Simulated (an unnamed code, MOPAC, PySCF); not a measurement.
Noncovalent pair: HCl (SMILES Cl) (first 2 atoms) with HCl (SMILES Cl); geometry from B3LYP-D3(BJ)/def2-TZVP.
(charge 0, multiplicity 1):
```xyz
4

Cl     0.1615     0.4701     0.0703
H     -0.6097    -0.4458    -0.3928
Cl    -0.6920    -0.9848     3.4172
H     -0.2724    -0.3394     2.3842
```

Monomers are frozen at their geometry in the pair; levels with a basis set take the counterpoise correction.

Cores are frozen in the correlated methods. CBS: X⁻³ extrapolation of the correlation energy, Hartree–Fock from the larger set. The state reached by AM1 isn't checked.

Programs: unnamed code (Gaussian basis) for Hartree–Fock, density functionals and correlated methods; MOPAC for AM1 (differences of heats of formation); PySCF for the dispersion terms.

| level | interaction energy (meV) |
|---|---|
| AM1 | -49.7 |
| HF/aug-cc-pV(Q+d)Z | -5.7 |
| SVWN5/def2-TZVPPD | -170.8 |
| BLYP-D4/def2-TZVPPD | -90.1 |
| PBE0-D3(BJ)/def2-TZVPPD | -101.5 |
| B2PLYP-D3(BJ)/def2-TZVPPD | -85.6 |
| SCS-MP2/aug-cc-pV(T+d)Z | ___ |
| CCSD(T)/aug-cc-pV(T+d)Z | ___ |
| CCSD(T)/CBS(aug-cc-pV(T+d)Z, aug-cc-pV(Q+d)Z) | -87.2 |

**Question.** Fill in the missing entries.

**Answer.** 
- SCS-MP2/aug-cc-pV(T+d)Z, interaction energy (meV): -66.0
- CCSD(T)/aug-cc-pV(T+d)Z, interaction energy (meV): -76.1

The unnamed code is a program for electronic structure.
